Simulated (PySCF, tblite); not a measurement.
**1,3-pentadiyne (C₅H₄): isotopologues and vibrational averages**

Aim: rotational constants, zero-point energies and shieldings of isotopologues of 1,3-pentadiyne (C₅H₄) (`C#CC#CC`).

Programs: PySCF 2.14.0 with density-fitted response routines of our own, and tblite 0.8.0. All values are computed, except where a source is named. Atoms count from 0 throughout.

### 1 The molecule as given

9 atoms, charge 0, multiplicity 1; geometry from: force field or distance geometry start.

Bonds of the start (Å): C0–C1 1.26, C0–H5 1.02, C1–C2 1.36, C2–C3 1.25, C3–C4 1.47, C4–H6 1.17, C4–H7 1.08, C4–H8 1.08.

### 2 GFN2-xTB relaxation, lowest of a short conformer search

Job settings and geometry (Å):

```
{"job": {"xc": "GFN2-xTB", "basis": "xTB", "kind": "relax"}, "charge": 0, "multiplicity": 1}
C      3.035600     1.007200     0.613100
C      1.855100     0.641600     0.366500
C      0.596700     0.162900     0.159300
C     -0.577800    -0.185100    -0.103600
C     -1.948000    -0.669800    -0.296700
H      3.978400     1.364200     0.779500
H     -2.298300    -0.337400    -1.359800
H     -1.940200    -1.747900    -0.224000
H     -2.647100    -0.211800     0.389200
```

Started as:

```
$ OMP_NUM_THREADS=1 python ens_run.py task.json out
```

This one command runs the whole study; its stages follow in the order run.

The log of the run:

```text
step      E/eV     max force
  0    -342.62972    6.044
  1    -342.00332   15.455
  2    -342.92323    1.779
  3    -342.94324    1.785
  4    -342.97981    1.053
  5    -342.99411    0.509
  6    -343.00122    0.228
  7    -343.00409    0.181
  8    -343.00856    0.181
  9    -343.00934    0.069
 10    -343.00951    0.038
 11    -343.00961    0.047
 12    -343.00982    0.067
 13    -343.00999    0.062
 14    -343.01010    0.037
 15    -343.01016    0.031
 16    -343.01022    0.032
 17    -343.01029    0.040
 18    -343.01035    0.029
 19    -343.01037    0.009
 20    -343.01037    0.004
 21    -343.01037    0.005
 22    -343.01038    0.004
 23    -343.01038    0.004
 24    -343.01038    0.004
```

The energy fell by 0.381 eV, and the atoms moved 0.06 Å (root mean square).

### 3 Tight optimisation and Hessian

Job settings and geometry (Å):

```
{"job": {"xc": "PBE0", "basis": "pcSseg-1", "grid": 2, "temperatures": [100, 300], "kind": "geom"}, "charge": 0, "multiplicity": 1}
C      2.954909     1.002069     0.586944
C      1.832275     0.622477     0.373179
C      0.564431     0.193568     0.134810
C     -0.560640    -0.188808    -0.073369
C     -1.905430    -0.645460    -0.319976
H      3.932068     1.332250     0.772981
H     -2.222659    -0.353438    -1.321631
H     -1.952188    -1.731861    -0.237526
H     -2.588520    -0.206823     0.408206
```

The log of the run:

```text
step   0  E = -5239.3904476 eV  max force = 0.72139
step   1  E = -5239.4040174 eV  max force = 0.11123
step   2  E = -5239.4041234 eV  max force = 0.00664
step   3  E = -5239.4041238 eV  max force = 0.01706
step   4  E = -5239.4041320 eV  max force = 0.00104
step   5  E = -5239.4041320 eV  max force = 0.00104
step   6  E = -5239.4041322 eV  max force = 0.00008
harmonic wavenumbers (cm-1): 148.9 149.3 348.1 348.8 540.7 541.0 687.5 687.9 691.2 1039.8 1039.9 1199.6 1399.8 1459.5 1459.6 2186.2 2377.2 3045.8 3126.7 3126.8 3488.0
```

Wall time 4.7 min (1 thread of Arm Neoverse V1, shared host); peak memory 0.48 GiB.

### 4 Displacements along the modes, parent

Job settings and geometry (Å):

```
{"job": {"xc": "PBE0", "basis": "pcSseg-1", "grid": 2, "temperatures": [100, 300], "kind": "vib", "mass_numbers": [12, 12, 12, 12, 12, 1, 1, 1, 1]}, "charge": 0, "multiplicity": 1}
C      2.968013     1.006717     0.588148
C      1.841737     0.625070     0.378012
C      0.568517     0.193523     0.140546
C     -0.559457    -0.188841    -0.069715
C     -1.908215    -0.646265    -0.320857
H      3.962566     1.343743     0.773738
H     -2.238096    -0.358576    -1.325829
H     -1.971847    -1.737792    -0.242952
H     -2.608973    -0.213604     0.402527
```

The log of the run:

```text
mode    cm-1    km/mol   phi_rrr   E(+)/cm-1  E(-)/cm-1
  1    148.91     8.19       0.0      28.02      27.99
  2    149.29     8.21      -1.5      27.98      28.08
  3    348.13     0.27       3.9      63.35      63.16
  4    348.78     0.26      -1.7      63.30      63.36
  5    540.68     1.44       0.2      97.17      97.18
  6    540.95     1.46      -0.3      97.21      97.25
  7    687.54    50.47      -0.1     131.67     131.65
  8    687.89    50.50       0.6     131.68     131.51
  9    691.16     0.15     -86.7     121.33     127.57
 10   1039.76     3.99       9.1     188.09     187.40
 11   1039.94     4.00       0.6     187.79     187.70
 12   1199.55     1.95     -36.5     214.80     217.43
 13   1399.80     0.87    -115.3     248.11     256.44
 14   1459.52    13.62      52.5     264.62     260.86
 15   1459.58    13.63      39.4     264.18     261.32
 16   2186.18     1.75     341.5     406.26     381.69
 17   2377.22    34.16    -353.5     415.73     441.16
 18   3045.80    14.97   -1049.8     512.13     587.65
 19   3126.71     1.28     773.9     593.57     537.98
 20   3126.81     1.28     291.4     576.21     555.31
 21   3488.03   126.81    1877.8     700.30     565.50
```

Run time: 4.7 min. Hardware: 1 thread of Arm Neoverse V1, shared host; peak memory 0.48 GiB.

### 5 Displacements along the modes, 13C at atom 0

Changed since step 4:

```diff
@@ -1,2 +1,2 @@
-{"job": {"xc": "PBE0", "basis": "pcSseg-1", "grid": 2, "temperatures": [100, 300], "kind": "vib", "mass_numbers": [12, 12, 12, 12, 12, 1, 1, 1, 1]}, "charge": 0, "multiplicity": 1}
+{"job": {"xc": "PBE0", "basis": "pcSseg-1", "grid": 2, "temperatures": [100, 300], "kind": "vib", "mass_numbers": [13, 12, 12, 12, 12, 1, 1, 1, 1]}, "charge": 0, "multiplicity": 1}
 C      2.968013     1.006717     0.588148
```

The log of the run:

```text
mode    cm-1    km/mol   phi_rrr   E(+)/cm-1  E(-)/cm-1
  1    147.73     8.09      -0.0      27.78      27.75
  2    148.11     8.11      -1.5      27.74      27.84
  3    347.54     0.31      -3.9      63.05      63.23
  4    348.18     0.29       1.8      63.25      63.18
  5    540.12     1.26       0.2      97.07      97.07
  6    540.39     1.28      -0.3      97.11      97.14
  7    682.14    50.35      -0.1     130.88     130.85
  8    682.51    50.38       0.6     130.88     130.72
  9    683.86     0.13     -84.7     120.09     126.19
 10   1039.76     3.99       9.1     188.09     187.40
 11   1039.94     4.00      -0.6     187.70     187.79
 12   1193.23     2.04     -44.8     213.36     216.59
 13   1399.63     0.87    -115.0     248.09     256.40
 14   1459.52    13.62     -52.5     260.86     264.62
 15   1459.58    13.63      39.4     264.18     261.32
 16   2163.47     2.49     349.3     402.46     377.33
 17   2375.12    33.89    -365.4     414.94     441.23
 18   3045.80    14.97   -1049.8     512.13     587.65
 19   3126.71     1.28     773.9     593.57     537.98
 20   3126.81     1.28     291.4     576.21     555.31
 21   3470.53   123.53    1885.1     697.43     562.10
```

It took 4.6 min on 1 thread of Arm Neoverse V1, shared host; peak memory 0.55 GiB.

### 6 Displacements along the modes, 2H at atom 6

Changed since step 5:

```diff
@@ -1,2 +1,2 @@
-{"job": {"xc": "PBE0", "basis": "pcSseg-1", "grid": 2, "temperatures": [100, 300], "kind": "vib", "mass_numbers": [13, 12, 12, 12, 12, 1, 1, 1, 1]}, "charge": 0, "multiplicity": 1}
+{"job": {"xc": "PBE0", "basis": "pcSseg-1", "grid": 2, "temperatures": [100, 300], "kind": "vib", "mass_numbers": [12, 12, 12, 12, 12, 1, 2, 1, 1]}, "charge": 0, "multiplicity": 1}
 C      2.968013     1.006717     0.588148
```

The log of the run:

```text
mode    cm-1    km/mol   phi_rrr   E(+)/cm-1  E(-)/cm-1
  1    145.10     7.68       1.9      27.30      27.17
  2    147.40     7.98      -0.3      27.75      27.81
  3    337.04     0.09      -0.7      61.26      61.21
  4    346.39     0.22       0.5      62.99      62.91
  5    538.31     1.28      -6.2      96.51      96.98
  6    540.65     1.44       0.9      97.21      97.14
  7    674.25     0.19     -74.7     118.71     124.08
  8    687.54    50.46       0.5     131.66     131.65
  9    687.89    50.47      -0.4     131.63     131.54
 10    884.59     0.47     -23.5     158.61     160.36
 11    995.88     5.10      -0.0     179.70     179.74
 12   1186.06     3.01       6.2     213.84     213.42
 13   1290.43     5.27       0.3     232.44     232.45
 14   1304.08     5.75      51.0     236.97     233.25
 15   1440.51    11.69     -70.9     256.86     261.97
 16   2185.87     1.52     339.8     406.14     381.70
 17   2272.00     3.77    1220.9     455.80     368.11
 18   2377.14    34.14     353.4     441.14     415.72
 19   3075.39     9.84   -1329.3     508.42     604.02
 20   3126.52     1.20      -5.1     565.56     565.91
 21   3488.03   126.79    1877.8     700.30     565.50
```

Run time: 4.9 min. Hardware: 1 thread of Arm Neoverse V1, shared host; peak memory 0.55 GiB.

### 7 Vibrational averages by isotopologue

Job settings and geometry (Å):

```
{"job": {"xc": "PBE0", "basis": "pcSseg-1", "grid": 2, "temperatures": [100, 300], "kind": "iso"}, "charge": 0, "multiplicity": 1}
C      2.968013     1.006717     0.588148
C      1.841737     0.625070     0.378012
C      0.568517     0.193523     0.140546
C     -0.559457    -0.188841    -0.069715
C     -1.908215    -0.646265    -0.320857
H      3.962566     1.343743     0.773738
H     -2.238096    -0.358576    -1.325829
H     -1.971847    -1.737792    -0.242952
H     -2.608973    -0.213604     0.402527
```

The log of the run:

```text
parent
  Be/MHz 159406.939 2049.11 2049.11
  B0/MHz 157484.726 2048.422 2048.422
  ZPE/cm-1 14546.1
  <sigma>(0 K)/ppm 112.952 108.886 111.817 106.790 177.297 29.340 28.819 28.821 28.820
13C at atom 0
  Be/MHz 159406.937 1993.226 1993.225
  B0/MHz 157484.761 1992.556 1992.557
  ZPE/cm-1 14510.4
  <sigma>(0 K)/ppm 112.972 108.915 111.822 106.793 177.297 29.342 28.819 28.821 28.820
2H at atom 6
  Be/MHz 121124.363 1978.519 1970.788
  B0/MHz 119919.72 1977.876 1969.818
  ZPE/cm-1 13865.5
  <sigma>(0 K)/ppm 112.989 108.881 111.816 106.786 177.525 29.343 28.953 28.834 28.834
```

Rotational constants (MHz) at equilibrium and in the ground state:

```csv
isotopologue,Be,B0,zero-point change (cm⁻¹)
parent,"159406.9, 2049.1, 2049.1","157484.7, 2048.4, 2048.4",0.0
13C at atom 0,"159406.9, 1993.2, 1993.2","157484.8, 1992.6, 1992.6",-35.8
2H at atom 6,"121124.4, 1978.5, 1970.8","119919.7, 1977.9, 1969.8",-680.6
```

Shieldings of the first species (ppm): at equilibrium, the vibrational parts at 0 K, and the averages:

```csv
atom,equilibrium,anharmonic,harmonic,0 K,100 K,300 K
C0,116.41,0.16,-3.62,112.95,112.84,111.91
C1,112.22,-0.02,-3.31,108.89,108.89,108.66
C2,113.64,-0.09,-1.73,111.82,111.77,111.27
C3,109.02,-0.06,-2.17,106.79,106.64,105.44
C4,180.67,-1.20,-2.17,177.30,177.26,177.01
H5,30.01,0.28,-0.95,29.34,29.33,29.27
H6,29.46,-0.23,-0.41,28.82,28.81,28.80
H7,29.46,-0.23,-0.41,28.82,28.82,28.80
H8,29.46,-0.23,-0.41,28.82,28.82,28.80
```

Isotope effects on the shieldings at 0 K (ppb; positive means more shielded):

```csv
atom,13C at atom 0,2H at atom 6
C0,20,37
C1,30,-4
C2,5,-2
C3,2,-4
C4,0,229
H5,2,3
H6,0,134
H7,0,13
H8,0,14
```

### 8 Results

| quantity | value |
| --- | --- |
| point group | C3v |
| B0 of the first species | 157484.7, 2048.4, 2048.4 MHz |
| zero-point energy | 14546 cm⁻¹ |
| zero-point change of σ(C0) | -3.46 ppm |

Zero-point motion changes the shielding of C0 most, by -3.46 ppm. The largest secondary isotope effect is 229 ppb on C4, 1 bond from the change (2H at atom 6). The job flags a low mode; perturbation theory is less sure for low modes.
